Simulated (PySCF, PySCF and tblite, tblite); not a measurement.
# C₃H₅NO: conformers and averaged spectra, part 2 of 3

PySCF and tblite. Atoms count from 0. Earlier steps stand in the parts before.

## 9. Couplings, conformer 1: B3LYP/pcJ-1

The job: settings as JSON, then the geometry in Å.

```
{"job": {"xc": "B3LYP", "basis": "pcJ-1", "kind": "j"}, "charge": 0, "multiplicity": 1}
C      1.793093    -0.237992    -0.239914
C      0.602016    -0.275781     0.357095
C     -0.526917     0.547162    -0.175459
N     -1.687512     0.432769     0.525229
O     -0.418455     1.259022    -1.154199
H      2.641426    -0.824316     0.120065
H      1.924980     0.401309    -1.118509
H      0.429723    -0.903568     1.238367
H     -2.486442     0.972122     0.219692
H     -1.771701    -0.148514     1.345044
```

What it wrote:

```text
coarse grid: 8512 points
cycle   1  E = -247.1065107452  dE =  7.098e-01  |g| = 9.033e-01  |ddm| = 2.616e+00
cycle   2  E = -246.3647924477  dE =  7.417e-01  |g| = 2.090e+00  |ddm| = 2.997e+00
cycle   3  E = -247.2506056607  dE = -8.858e-01  |g| = 2.664e-01  |ddm| = 2.478e+00
cycle   4  E = -247.2637624527  dE = -1.316e-02  |g| = 1.175e-01  |ddm| = 2.400e-01
cycle   5  E = -247.2662428721  dE = -2.480e-03  |g| = 2.913e-02  |ddm| = 6.684e-02
cycle   6  E = -247.2664292568  dE = -1.864e-04  |g| = 7.233e-03  |ddm| = 2.353e-02
cycle   7  E = -247.2664405740  dE = -1.132e-05  |g| = 1.605e-03  |ddm| = 5.802e-03
cycle   8  E = -247.2664410107  dE = -4.368e-07  |g| = 8.422e-04  |ddm| = 2.041e-03
final grid: 82688 points
cycle   9  E = -247.3140581123  dE = -9.663e-05  |g| = 6.280e-03  |ddm| = 1.313e-02
cycle  10  E = -247.3140412361  dE =  1.688e-05  |g| = 1.109e-02  |ddm| = 1.048e-02
cycle  11  E = -247.3140648113  dE = -2.358e-05  |g| = 2.135e-03  |ddm| = 8.381e-03
cycle  12  E = -247.3140656615  dE = -8.502e-07  |g| = 4.282e-04  |ddm| = 1.991e-03
cycle  13  E = -247.3140656902  dE = -2.872e-08  |g| = 1.388e-04  |ddm| = 2.965e-04
cycle  14  E = -247.3140656944  dE = -4.188e-09  |g| = 1.752e-05  |ddm| = 9.321e-05
cycle  15  E = -247.3140656944  dE = -3.195e-11  |g| = 1.230e-05  |ddm| = 2.466e-05
converged SCF energy = -247.3140656944

Indirect spin-spin couplings (Hz)
  i      j    bonds     total        FC       PSO       DSO        SD
  0 C    1 C    1     77.951    87.937   -10.134     0.148         -
  0 C    2 C    2      0.414     0.132     0.280     0.002         -
  0 C    3 N    3     -1.618    -0.987    -0.333     0.039    -0.337
  0 C    4 O    3     -2.129    -1.851    -0.289     0.010         -
  0 C    5 H    1    169.217   168.577     0.131     0.509         -
  0 C    6 H    1    173.351   172.836    -0.067     0.581         -
  0 C    7 H    2     -0.416     1.410    -1.293    -0.533         -
  0 C    8 H    4      1.935     1.928     0.475    -0.468         -
  0 C    9 H    4      0.586     0.481     0.437    -0.331         -
  1 C    2 C    1     66.230    67.856    -1.932     0.305         -
  1 C    3 N    2    -13.223   -13.386     0.039     0.001     0.123
  1 C    4 O    2     -2.960    -2.774    -0.222     0.036         -
  1 C    5 H    2      0.680     2.449    -1.262    -0.507         -
  1 C    6 H    2     -3.860    -1.836    -1.602    -0.422         -
  1 C    7 H    1    161.779   160.591     0.343     0.845         -
  1 C    8 H    3      9.044     9.098     0.567    -0.621         -
  1 C    9 H    3      0.603     0.593    -0.090     0.100         -
  2 C    3 N    1    -18.405   -21.682     3.390    -0.112    -0.001
  2 C    4 O    1     28.265    15.127    13.238    -0.101         -
  2 C    5 H    3     12.607    12.659     0.342    -0.394         -
  2 C    6 H    3      7.785     7.998    -0.319     0.106         -
  2 C    7 H    2      6.828     7.087    -0.178    -0.080         -
  2 C    8 H    2     -0.335     0.839    -0.683    -0.491         -
  2 C    9 H    2      5.856     6.994    -0.602    -0.536         -
  3 N    4 O    2      0.755     2.372    -2.629    -0.023     1.034
  3 N    5 H    4     -0.498    -0.415    -0.210     0.140    -0.013
  3 N    6 H    4      0.153     0.181    -0.163     0.143    -0.007
  3 N    7 H    3      0.333     0.334    -0.008    -0.019     0.026
  3 N    8 H    1    -96.205   -93.385    -2.202    -0.306    -0.311
  3 N    9 H    1    -95.190   -92.082    -2.433    -0.306    -0.369
  4 O    7 H    3     -1.373    -1.604    -0.116     0.346         -
  4 O    8 H    3      1.326    -0.310     1.545     0.092         -
  4 O    9 H    3     -0.938    -2.385     0.977     0.470         -
  5 H    6 H    2      3.037     2.871     3.696    -3.530         -
  5 H    7 H    3     10.796    11.235     0.259    -0.698         -
  5 H    8 H    5      0.782     0.884     1.501    -1.603         -
  6 H    7 H    3     17.649    18.210     2.624    -3.186         -
  8 H    9 H    2      7.326     6.640     6.598    -5.912         -
```

It took 16 s on 1 thread of Arm Neoverse V1, shared host; peak memory 0.75 GiB.

This run: HOMO -7.16 eV, LUMO -1.22 eV; dipole 3.67 D.

## 10. Couplings, conformer 2: B3LYP/pcJ-1

The job: settings as JSON, then the geometry in Å.

```
{"job": {"xc": "B3LYP", "basis": "pcJ-1", "kind": "j"}, "charge": 0, "multiplicity": 1}
C     -1.513454    -0.327274     0.055034
C     -0.644616     0.591192    -0.372641
C      0.812140     0.628693    -0.043214
N      1.392445    -0.568397     0.252841
O      1.419747     1.680515    -0.020114
H     -2.577884    -0.258037    -0.184094
H     -1.205466    -1.167365     0.685897
H     -0.977732     1.457767    -0.951268
H      0.947546    -1.443152     0.017936
H      2.386821    -0.567111     0.439667
```

What it wrote:

```text
coarse grid: 8512 points
cycle   1  E = -247.1069587369  dE =  7.018e-01  |g| = 8.942e-01  |ddm| = 2.612e+00
cycle   2  E = -246.3726486565  dE =  7.343e-01  |g| = 2.066e+00  |ddm| = 2.706e+00
cycle   3  E = -247.2442633711  dE = -8.716e-01  |g| = 2.890e-01  |ddm| = 2.251e+00
cycle   4  E = -247.2605083533  dE = -1.624e-02  |g| = 1.206e-01  |ddm| = 2.720e-01
cycle   5  E = -247.2630857018  dE = -2.577e-03  |g| = 3.922e-02  |ddm| = 8.031e-02
cycle   6  E = -247.2634299222  dE = -3.442e-04  |g| = 1.017e-02  |ddm| = 3.284e-02
cycle   7  E = -247.2634518983  dE = -2.198e-05  |g| = 4.482e-03  |ddm| = 9.493e-03
cycle   8  E = -247.2634564144  dE = -4.516e-06  |g| = 6.965e-04  |ddm| = 3.032e-03
final grid: 82688 points
cycle   9  E = -247.3113980802  dE = -9.775e-05  |g| = 7.061e-03  |ddm| = 1.522e-02
cycle  10  E = -247.3113735471  dE =  2.453e-05  |g| = 1.315e-02  |ddm| = 1.253e-02
cycle  11  E = -247.3114067535  dE = -3.321e-05  |g| = 2.197e-03  |ddm| = 1.004e-02
cycle  12  E = -247.3114076560  dE = -9.025e-07  |g| = 4.378e-04  |ddm| = 1.861e-03
cycle  13  E = -247.3114076877  dE = -3.171e-08  |g| = 1.486e-04  |ddm| = 2.974e-04
cycle  14  E = -247.3114076925  dE = -4.780e-09  |g| = 3.306e-05  |ddm| = 1.159e-04
cycle  15  E = -247.3114076927  dE = -1.925e-10  |g| = 1.477e-05  |ddm| = 3.072e-05
converged SCF energy = -247.3114076927

Indirect spin-spin couplings (Hz)
  i      j    bonds     total        FC       PSO       DSO        SD
  0 C    1 C    1     72.283    82.447   -10.311     0.147         -
  0 C    2 C    2      0.763     0.524     0.244    -0.005         -
  0 C    3 N    3      0.467     0.551     0.018     0.001    -0.103
  0 C    4 O    3     -2.631    -1.478    -1.214     0.061         -
  0 C    5 H    1    171.968   171.208     0.247     0.513         -
  0 C    6 H    1    163.717   162.848     0.290     0.579         -
  0 C    7 H    2      0.036     1.748    -1.176    -0.535         -
  0 C    9 H    4      0.257     0.293     0.442    -0.477         -
  1 C    2 C    1     66.622    68.198    -1.880     0.303         -
  1 C    3 N    2    -12.043   -12.166     0.060     0.004     0.058
  1 C    4 O    2     -5.342    -4.892    -0.481     0.031         -
  1 C    5 H    2     -0.974     0.847    -1.327    -0.495         -
  1 C    6 H    2     -2.065    -0.137    -1.459    -0.469         -
  1 C    7 H    1    172.021   171.222    -0.028     0.827         -
  1 C    8 H    3     -0.454    -0.318    -0.171     0.035         -
  1 C    9 H    3      7.640     7.731     0.540    -0.631         -
  2 C    3 N    1    -16.749   -19.986     3.334    -0.113     0.016
  2 C    4 O    1     28.387    14.508    13.975    -0.096         -
  2 C    5 H    3     13.459    13.465     0.367    -0.373         -
  2 C    6 H    3      7.198     7.230    -0.121     0.089         -
  2 C    7 H    2      2.715     3.010    -0.281    -0.014         -
  2 C    8 H    2      4.566     5.679    -0.622    -0.492         -
  2 C    9 H    2     -0.659     0.517    -0.713    -0.464         -
  3 N    4 O    2      0.416     2.190    -2.687    -0.023     0.936
  3 N    5 H    4      0.369     0.347    -0.132     0.141     0.013
  3 N    7 H    3     -2.188    -2.215    -0.186     0.207     0.005
  3 N    8 H    1    -93.572   -90.496    -2.409    -0.319    -0.348
  3 N    9 H    1    -94.672   -91.808    -2.263    -0.312    -0.290
  4 O    6 H    4      0.272     0.377    -0.311     0.206         -
  4 O    7 H    3     -0.844    -0.884     0.001     0.038         -
  4 O    8 H    3     -0.769    -2.279     1.048     0.462         -
  4 O    9 H    3      1.274    -0.420     1.603     0.091         -
  5 H    6 H    2      0.951     0.747     3.576    -3.373         -
  5 H    7 H    3     12.529    12.944     0.258    -0.673         -
  5 H    8 H    5     -0.279    -0.192     0.835    -0.922         -
  5 H    9 H    5     -0.314    -0.189     1.709    -1.834         -
  6 H    7 H    3     19.852    20.373     2.652    -3.172         -
  6 H    8 H    5     -0.215    -0.402    -2.374     2.561         -
  6 H    9 H    5     -0.165    -0.078     1.342    -1.429         -
  7 H    9 H    4      2.229     2.374     2.128    -2.273         -
  8 H    9 H    2      6.043     5.368     6.421    -5.746         -
```

Run time: 17 s. Hardware: 1 thread of Arm Neoverse V1, shared host; peak memory 0.75 GiB.

This run: HOMO -7.15 eV, LUMO -1.31 eV; dipole 3.92 D.

## 11. Excited states, conformer 1: PBE0/def2-SVPD

The job: settings as JSON, then the geometry in Å.

```
{"job": {"xc": "PBE0", "basis": "def2-SVPD", "nstates": 8, "ntriplets": 0, "kind": "uv"}, "charge": 0, "multiplicity": 1}
C      1.793093    -0.237992    -0.239914
C      0.602016    -0.275781     0.357095
C     -0.526917     0.547162    -0.175459
N     -1.687512     0.432769     0.525229
O     -0.418455     1.259022    -1.154199
H      2.641426    -0.824316     0.120065
H      1.924980     0.401309    -1.118509
H      0.429723    -0.903568     1.238367
H     -2.486442     0.972122     0.219692
H     -1.771701    -0.148514     1.345044
```

What it wrote:

```text
coarse grid: 8512 points
cycle   1  E = -246.6771995858  dE =  7.044e-01  |g| = 7.986e-01  |ddm| = 4.641e+00
cycle   2  E = -246.1403715769  dE =  5.368e-01  |g| = 1.791e+00  |ddm| = 4.247e+00
cycle   3  E = -246.8073296820  dE = -6.670e-01  |g| = 1.764e-01  |ddm| = 3.482e+00
cycle   4  E = -246.8133366649  dE = -6.007e-03  |g| = 7.862e-02  |ddm| = 2.716e-01
cycle   5  E = -246.8145811645  dE = -1.244e-03  |g| = 1.825e-02  |ddm| = 9.161e-02
cycle   6  E = -246.8146607610  dE = -7.960e-05  |g| = 4.172e-03  |ddm| = 2.658e-02
cycle   7  E = -246.8146646741  dE = -3.913e-06  |g| = 1.148e-03  |ddm| = 7.445e-03
final grid: 82688 points
cycle   8  E = -246.8511683481  dE = -6.998e-06  |g| = 1.115e-02  |ddm| = 7.637e-02
cycle   9  E = -246.8510981094  dE =  7.024e-05  |g| = 2.189e-02  |ddm| = 3.377e-02
cycle  10  E = -246.8511934578  dE = -9.535e-05  |g| = 1.811e-03  |ddm| = 2.396e-02
cycle  11  E = -246.8511942271  dE = -7.693e-07  |g| = 2.658e-04  |ddm| = 2.636e-03
cycle  12  E = -246.8511942411  dE = -1.407e-08  |g| = 1.392e-04  |ddm| = 4.821e-04
cycle  13  E = -246.8511942463  dE = -5.125e-09  |g| = 1.817e-05  |ddm| = 2.222e-04
cycle  14  E = -246.8511942463  dE = -7.714e-11  |g| = 6.344e-06  |ddm| = 3.871e-05
converged SCF energy = -246.8511942463

Static polarisability (au): isotropic 50.129, principal 32.757 49.799 67.831

Singlet excitations
state   eV       nm        f      main configurations
  1   4.6196    268.4   0.00000   H->L 0.97
  2   5.9170    209.5   0.02754   H-1->L 0.92
  3   6.5739    188.6   0.39457   H-2->L 0.90
  4   7.0558    175.7   0.03090   H->L+1 0.98
  5   7.2105    171.9   0.01267   H-1->L+1 0.80, H-2->L+1 0.17
  6   7.5343    164.6   0.00740   H-2->L+1 0.51, H-3->L 0.26, H-1->L+1 0.11
  7   7.5737    163.7   0.00160   H-3->L 0.47, H-2->L+1 0.25, H->L+4 0.19
  8   7.7752    159.5   0.00030   H->L+4 0.69, H-3->L 0.26
```

Wall time 11 s (1 thread of Arm Neoverse V1, shared host); peak memory 0.64 GiB.

In short: HOMO -7.56 eV, LUMO -1.17 eV; dipole 3.69 D; S1 4.62 eV.

## 12. Excited states, conformer 2: PBE0/def2-SVPD

The job: settings as JSON, then the geometry in Å.

```
{"job": {"xc": "PBE0", "basis": "def2-SVPD", "nstates": 8, "ntriplets": 0, "kind": "uv"}, "charge": 0, "multiplicity": 1}
C     -1.513454    -0.327274     0.055034
C     -0.644616     0.591192    -0.372641
C      0.812140     0.628693    -0.043214
N      1.392445    -0.568397     0.252841
O      1.419747     1.680515    -0.020114
H     -2.577884    -0.258037    -0.184094
H     -1.205466    -1.167365     0.685897
H     -0.977732     1.457767    -0.951268
H      0.947546    -1.443152     0.017936
H      2.386821    -0.567111     0.439667
```

What it wrote:

```text
coarse grid: 8512 points
cycle   1  E = -246.6786113196  dE =  6.951e-01  |g| = 7.877e-01  |ddm| = 4.272e+00
cycle   2  E = -246.1516776385  dE =  5.269e-01  |g| = 1.766e+00  |ddm| = 2.793e+00
cycle   3  E = -246.8032022006  dE = -6.515e-01  |g| = 1.925e-01  |ddm| = 2.207e+00
cycle   4  E = -246.8106265332  dE = -7.424e-03  |g| = 8.162e-02  |ddm| = 3.409e-01
cycle   5  E = -246.8119532923  dE = -1.327e-03  |g| = 2.397e-02  |ddm| = 1.138e-01
cycle   6  E = -246.8120920817  dE = -1.388e-04  |g| = 5.656e-03  |ddm| = 3.788e-02
cycle   7  E = -246.8120988620  dE = -6.780e-06  |g| = 2.590e-03  |ddm| = 8.751e-03
final grid: 82688 points
cycle   8  E = -246.8489543943  dE = -3.825e-06  |g| = 1.328e-02  |ddm| = 1.077e-01
cycle   9  E = -246.8488451181  dE =  1.093e-04  |g| = 2.691e-02  |ddm| = 3.917e-02
cycle  10  E = -246.8489898842  dE = -1.448e-04  |g| = 1.887e-03  |ddm| = 2.630e-02
cycle  11  E = -246.8489906484  dE = -7.642e-07  |g| = 3.094e-04  |ddm| = 2.264e-03
cycle  12  E = -246.8489906674  dE = -1.900e-08  |g| = 1.454e-04  |ddm| = 5.518e-04
cycle  13  E = -246.8489906727  dE = -5.305e-09  |g| = 4.686e-05  |ddm| = 2.521e-04
cycle  14  E = -246.8489906732  dE = -5.019e-10  |g| = 1.360e-05  |ddm| = 8.177e-05
converged SCF energy = -246.8489906732

Static polarisability (au): isotropic 49.757, principal 33.996 50.645 64.629

Singlet excitations
state   eV       nm        f      main configurations
  1   4.5799    270.7   0.00282   H->L 0.92
  2   5.8640    211.4   0.03423   H-1->L 0.93
  3   6.6263    187.1   0.28747   H-2->L 0.82, H->L+1 0.10
  4   7.1051    174.5   0.06204   H->L+1 0.77, H-2->L 0.08
  5   7.3392    168.9   0.00660   H-1->L+1 0.81
  6   7.3776    168.1   0.01195   H->L+3 0.35, H->L+4 0.28, H->L+2 0.17
  7   7.7498    160.0   0.04957   H-2->L+1 0.87
  8   7.7676    159.6   0.00337   H-3->L 0.84
```

Run time: 11 s. Hardware: 1 thread of Arm Neoverse V1, shared host; peak memory 0.64 GiB.

Key values: HOMO -7.56 eV, LUMO -1.25 eV; dipole 4.00 D; S1 4.58 eV.

(Part 2 of 3 ends here.)
